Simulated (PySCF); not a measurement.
## Core binding energy against partial charge

Compound: C3H6S2.
Numbering: `[CH3:1][C:2](=[S:3])[CH2:4][SH:5]`

Geometry (PBE0-D3(BJ)/def2-SVP, Å), atoms numbered from 1 in this order:
```xyz
11
C3H6S2 angstrom
C     -1.4495   -0.0998   -0.1983
C     -0.2876   -0.1547    0.7402
S     -0.4299   -0.0046    2.3549
C      1.0629   -0.3412    0.1078
S      1.6184    1.1979   -0.7034
H     -1.2407    0.6101   -1.0148
H     -1.5907   -1.0915   -0.6631
H     -2.3713    0.1842    0.3221
H      1.8017   -0.6664    0.8511
H      1.0178   -1.0818   -0.7075
H      1.6340    1.9357    0.4281
```

Binding energies: delta-SCF UKS SCAN, pcX-2 on the ionised atom, pcseg-1 elsewhere, spin-free X2C in PySCF 2.14.0. Charges: PBE0/pcSseg-1 ground-state density, for the ionised atom.

| atom | environment | C 1s (eV) | Mulliken (e) | IAO (e) | Hirshfeld (e) | ESP (e) |
| --- | --- | --- | --- | --- | --- | --- |
| C1 | methyl carbon | 291.17 | -0.164 | -0.430 | -0.122 | -0.218 |
| C4 | sp3 carbon bound to sulfur | 291.84 | -0.253 | -0.346 | -0.077 | -0.268 |
| C2 | thiocarbonyl carbon | 292.16 | -0.365 | -0.024 | +0.053 | +0.117 |

Problem. How well does each charge scheme correlate with the binding energies over these sites?

Solution. Hirshfeld: r = 0.89, slope 5.0 eV per e; IAO: r = 0.87, slope 2.0 eV per e; ESP: r = 0.67, slope 1.6 eV per e; Mulliken: r = -0.97, slope -4.8 eV per e. On 3 points no scheme stands out.

Problem. The point-charge model writes a binding energy as kq + V + constant, with V the potential of the other atoms' charges at the site. What does it give with the IAO charges?

Solution. V = Σ 14.40 eV Å × q/r over all other atoms: +5.60 eV at C1, +3.91 eV at C4, -2.37 eV at C2. Fitting binding energy − V to q gives k = 21.6 eV per e and leaves an rms residual of 0.22 eV, against 0.21 eV for the fit on q alone. The model has no term for differences in relaxation between sites.

Spin contamination (⟨S²⟩ against 0.75 for a pure doublet) is marked for C 1s of C2 (0.98), which makes this value less certain. One conformer (not necessarily the lowest) at the PBE0-D3(BJ)/def2-SVP geometry, without solvent, vibrations or thermal averaging.

Of two timed runs behind this (inputs of 11 atoms), the shorter took 11 s of wall time and the longer 59 s, on one thread (processor not recorded). For example: PBE0/pcSseg-1 NMR shielding, 11 s.
